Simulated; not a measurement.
**Be3Ni: from a trial structure to a relaxed crystal**

Method: DFT PBE, scalar-relativistic, plane waves, PAW. Cutoff 420 eV, Γ-centred k mesh, Gaussian smearing, no spin polarisation in the final step.

The start puts Be3Ni on the BiF3 (D0_3) structure type (Fm-3m, No. 225), with Ni in place of Bi, Be in place of F, at a guessed volume.

```
Be Ni
1.0
     0.00000    2.61818    2.61818
     2.61818    0.00000    2.61818
     2.61818    2.61818    0.00000
Be Ni
3 1
Direct
  0.50000 0.50000 0.50000
  0.25000 0.25000 0.25000
  0.75000 0.75000 0.75000
  0.00000 0.00000 0.00000
```

Cell and atoms relax at zero pressure; the relaxation can't lower the symmetry of the start. After a coarse first stage the cell is made exact in the group found at 0.06 Å.

The zero of energy is the elements' standard structures at the same level; no fitted shifts are applied.

Question: What does it relax into?

Answer: It keeps Fm-3m (No. 225). The result has the BiF3 (D0_3) structure. Conventional cell: a = 5.137 Å. Be on Wyckoff site b (1 atom of the primitive cell) has 8 Be at 2.22 Å and 6 Ni at 2.57 Å; Be on Wyckoff site c (2 atoms of the primitive cell) has 4 Be at 2.22 Å, 4 Ni at 2.22 Å and 6 Be at 2.57 Å; around Ni lie 8 Be at 2.22 Å and 6 Be at 2.57 Å.

```xyz
4
Lattice="0.0000 2.5685 2.5685 2.5685 0.0000 2.5685 2.5685 2.5685 0.0000" Properties=species:S:1:pos:R:3 pbc="T T T"
Be    2.5685    2.5685    2.5685
Be    1.2843    1.2843    1.2843
Be    3.8528    3.8528    3.8528
Ni    0.0000    0.0000    0.0000
```

Question: What are its volume, energy, density and gap?

Answer: The volume per atom is 8.47 Å³, the density is 4.20 g/cm³ and the energy over the elements is -0.26 eV/atom. The gap on the 16×16×16 mesh is 0 eV (a metal).

The final run used a 16×16×16 mesh on its 4-atom cell and 0.10 eV smearing. The k mesh leaves about 4 meV/atom of noise in metals. A structure relaxed within its symmetry needn't be a true minimum.

Cost: 3 runs of about 0.31 core-minutes in all, on Intel Xeon Platinum 8375C (Ice Lake) (shared hosts).